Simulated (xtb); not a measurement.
AlCl3 (SMILES [Cl][Al]([Cl])[Cl]), singlet, geometry from GFN2-xTB (such geometries of metal compounds can be far from the true shape).

xtb was given this input:
```
$ xtb mol.xyz --gfn 0 --chrg 0 --uhf 0 --json

# file mol.xyz
4

Al     0.00007163    -0.00003268    -0.01168397
Cl     0.01172470     2.02980854    -0.00262734
Cl     1.75194248    -1.02503148     0.01658624
Cl    -1.76372195    -1.00475207    -0.00502410
```

Question: Give the partial charges in atom order at the level GFN0-xTB (xtb).

Answer: Al1 0.40, Cl2 -0.13, Cl3 -0.13, Cl4 -0.13

Question: What is the computed HOMO-LUMO gap (GFN0-xTB)?

Answer: 5.82 eV
